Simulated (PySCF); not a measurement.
Compound: 4-cyanobenzaldehyde radical anion, C8H5NO (charge -1 and doublet state).
Geometry (PBE0-D3(BJ)/def2-SVP, Å), atoms numbered from 1 in this order:
```
atom  x, y, z in Å
N1     4.154    0.014    0.656
C2     2.997    0.011    0.476
C3     1.604    0.006    0.257
C4     0.877    1.225    0.076
C5    -0.477    1.218   -0.141
C6    -1.222   -0.003   -0.198
C7    -2.633    0.006   -0.431
O8    -3.349    1.001   -0.606
C9    -0.490   -1.215   -0.014
C10    0.866   -1.218    0.204
H11    1.423    2.172    0.115
H12   -1.034    2.149   -0.279
H13   -3.092   -1.024   -0.448
H14   -1.035   -2.165   -0.051
H15    1.400   -2.162    0.340
```

The hyperfine couplings belong to this conformer and change with its torsions.

As a line formula: `N#Cc1ccc(C=O)cc1` (4-cyanobenzaldehyde radical anion) [SMILES of the parent framework; charge -1 and doublet state].

Theory: UKS B3LYP, IGLO-III on C N O, pcH-1 on H, non-relativistic, mean-field spin-orbit, GIAO in PySCF 2.14.0. Whether the extra electron is bound in the gas phase wasn't checked; a finite basis holds it in any case. The geometry's basis has no diffuse functions, a weakness for an anion. Stability of the SCF solution: not tested.

The largest Mulliken spin populations are on C3 (+0.26), O8 (+0.20), C6 (+0.16) and N1 (+0.16). Four atoms exceed +0.15.

**Question.** McConnell's relation a(H) = Q·ρ ties the coupling of a proton on a planar π carbon to the spin population of that carbon. What Q do the computed values give?

**Answer.** 
| H | C | ρ(C) | a(H) (G) | a/ρ (G) |
| --- | --- | --- | --- | --- |
| H12 | C5 | +0.106 | -2.71 | -25.5 |
| H13 | C7 | +0.137 | -4.89 | -35.7 |

A least-squares line through the origin gives Q = -31.9 G with Mulliken populations. In McConnell's picture π spin on carbon polarises the C–H bond and leaves opposite spin at the proton, which makes Q negative, as found here.

Couplings in gauss use g_iso = 2.0036.

The run took 94 s of wall time on an x86-64 server with one thread, shared host.
